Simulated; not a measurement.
Rock-salt SrSe was calculated with dielectric-dependent PBE hybrid (PAW).

Run with plane-wave cutoff 460 eV, 8×8×8 k mesh, Fermi–Dirac smearing 0.01 eV, scalar-relativistic PAW data made under PBE.

The cell has the measured lattice: a = b = c = 6.234 Å, α = β = γ = 90.00°.

Task: Give the computed band gap, smallest direct gap on the k points sampled and Γ–Γ gap.

Result: 
- band gap = 3.36 eV (on the SCF k mesh)
- smallest direct gap on the k points sampled = 4.00 eV
- Γ–Γ gap = 4.22 eV

Note: cell and atoms aren't relaxed at this level (pressure 0.9 GPa).

Spin–orbit coupling is not included.

It cost around 3 core-minutes (rough) of CPU time.

The program is a first-principles code.
